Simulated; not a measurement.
Input file for the program: R-wB97M-V/def2-TZVPP on CH2O2 (SMILES O=CO), a point of a torsion scan.

Input:
```yaml
crystal:
  periodic: [false, false, false]
  atoms:
    - {symbol: O, position_ang: [-1.37290142, -0.84883932, -0.15331612]}
    - {symbol: C, position_ang: [-0.44739613, -0.12548584, 0.01530766]}
    - {symbol: O, position_ang: [0.81269574, -0.46562114, -0.26096465]}
    - {symbol: H, position_ang: [-0.55293204, 0.90367608, 0.42060364]}
    - {symbol: H, position_ang: [1.45658120, 0.22780400, -0.07102681]}
basis:
  gaussian:
    orbitals: def2-TZVPP
hamiltonian:
  xc: {name: wB97M-V}
scf: {lower_state_search: off}
```

The log:

```
WARN dft: RAYON_NUM_THREADS=2 ignored (pool sized by the plan → 2); use --threads N
Functional definition: wB97M-V
these checks for a lower state are left out or cut short: stability, starts, cluster_reference, orbital_swaps, neighbouring_geometries, increment
integrals: 0.04 GiB planned
600 factors; their error is unknown
integrals: 0.07 GiB planned
135 factors; integrals over basis functions are off by at most 1.0e-5 eV
mean field: 0.43 GiB planned
mean field evaluation 1: about -5159.7815 eV, gradient 5.2e1 eV
mean field evaluation 2: about -5158.1691 eV, gradient 6.3e1 eV
mean field evaluation 4: about -5164.2235 eV, gradient 3.1e0 eV
mean field evaluation 8: about -5164.2436 eV, gradient 4.4e-2 eV
mean field evaluation 16: about -5164.2468 eV, gradient 9.7e-6 eV
mean field -5164.24676230 eV, -189.7825680625 hartree, gradient 9.8e-6 eV, S^2 0.000000; 0 other end points of the search recorded, 0 dependent functions left out
reference -5164.24679208 eV, -189.7825691566 hartree; 12, 12 occupied and 109, 109 virtual orbitals, 600 factors
Total energy: -5164.24679208 eV, -189.7825691566 hartree
Checks for a lower state left out: stability, starts, cluster_reference, orbital_swaps, neighbouring_geometries, increment
```

Self-consistency was reached.

Cost: about 2.2 core-seconds (a rough figure).
